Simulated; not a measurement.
CsCl (CsCl type, space group No. 221), the unnamed program at the LDA level (PAW), all energies at zero smearing, with the estimated change up to a 700 eV cutoff added, with one set of potentials and settings (totals compare only within such a set). Cell of 2 atoms (1 Cs, 1 Cl): -6553.091 eV.

```json
[
 {"element": "Cs", "reference phase": "P6_3/mmc, 2 atoms in the cell", "E (eV/atom)": "-5504.9798"},
 {"element": "Cl", "reference phase": "Cmce, 4 atoms in the cell", "E (eV/atom)": "-1044.0605"}
]
```

Formation energy per atom, worked out: (-6553.091 − 1×(-5504.9798) − 1×(-1044.0605))/2 = -2.026 eV/atom (-195 kJ per mol of atoms), at 0 K, without zero-point energy or fitted corrections.

Measured, for comparison: ΔH_f (eV/atom) -2.29 [room temperature; 298 K; as given in McBride, Gordon, Reno, NASA TM-4513 (1993)] against -2.03. The calculation is for a static lattice.

Space group Pm-3m (CsCl type). The cell was relaxed with LDA under the symmetry of its start. The references are the lowest solids computed at this level, not always the standard phases (solids in place of the gases). Scalar-relativistic: spin–orbit coupling is off unless named, which matters more the heavier the elements.

Potentials: the earlier of the program's two PAW sets. The files were generated under PBE; for other functionals the program regenerates the frozen cores, and for LDA and PBEsol the local potential too.
